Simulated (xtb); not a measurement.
xtb input:

```bash
xtb mol.xyz --gfn 2 --sp --chrg 1 --uhf 1
```
mol.xyz:
```
5

C      0.00000000     0.00000000     0.00000000
H     -0.91735784    -0.13145752    -0.63016769
H      0.19015165     1.06908770    -0.27718520
H     -0.34859334    -0.62708691     0.86091956
H      1.07579953    -0.31054327     0.04643333
```

Problem. Which total energy does the run end on?

Solution. -3.56354 Eh (GFN2-xTB).
